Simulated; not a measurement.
Potential energy curve for ClNa, triplet (an excited spin state: the ground state is a singlet).

Levels of theory: ROHF/cc-pVDZ; ROMP2 = MP2 on ROHF/cc-pVDZ, frozen core; ROCCSD = unnamed code with CCSD on ROHF/cc-pVDZ, frozen core; ROCCSD(T) = CCSD(T) on ROHF/cc-pVDZ, frozen core; UHF/cc-pVDZ; UMP2 = MP2 on UHF/cc-pVDZ, frozen core; UCCSD = CCSD on UHF/cc-pVDZ, frozen core run with an electronic-structure code; UCCSD(T) = CCSD(T) on UHF/cc-pVDZ, frozen core run with an electronic-structure code; ROCCSDT = unnamed code with CCSDT on ROHF/cc-pVDZ, frozen core; UCCSDT = CCSDT on UHF/cc-pVDZ, frozen core; UCCSDT(Q) = CCSDT(Q) on UHF/cc-pVDZ, frozen core run with an electronic-structure code; UKS-PBE0 = unrestricted PBE0/cc-pVDZ; UKS-BLYP = unrestricted BLYP/cc-pVDZ; FCI = full CI/cc-pVDZ, frozen core.

All curves are set to zero at 4.71 Å and compared with full CI in the same basis at 4.71, 5.26, 5.84, 6.75, 7.76, 9.15 Å.

Question: Which method stays most parallel to full CI over these points, and which least?

Answer: UCCSDT(Q) has the smallest spread and ROHF the largest. In order (kJ/mol): UCCSDT(Q) 0.00, UCCSDT 0.00, ROCCSDT 0.01, ROCCSD(T) 0.03, UCCSD(T) 0.03, ROCCSD 0.13, UCCSD 0.13, UMP2 0.25, ROMP2 0.25, UKS-BLYP 0.51, UKS-PBE0 0.69, UHF 1.33, ROHF 1.35.

Errors against full CI at some of the points (kJ/mol):

```
method     5.84 Å  6.75 Å  9.15 Å
---------  ------  ------  ------
UCCSDT(Q)     0.0     0.0     0.0
UCCSDT        0.0     0.0     0.0
ROCCSDT       0.0     0.0     0.0
ROCCSD(T)     0.0     0.0     0.0
UCCSD(T)      0.0     0.0     0.0
ROCCSD       -0.1    -0.1    -0.1
UCCSD        -0.1    -0.1    -0.1
UMP2         -0.2    -0.2    -0.2
ROMP2        -0.2    -0.2    -0.2
UKS-BLYP      0.3     0.4     0.5
UKS-PBE0      0.5     0.6     0.7
UHF          -1.0    -1.2    -1.3
ROHF         -1.0    -1.2    -1.3
```
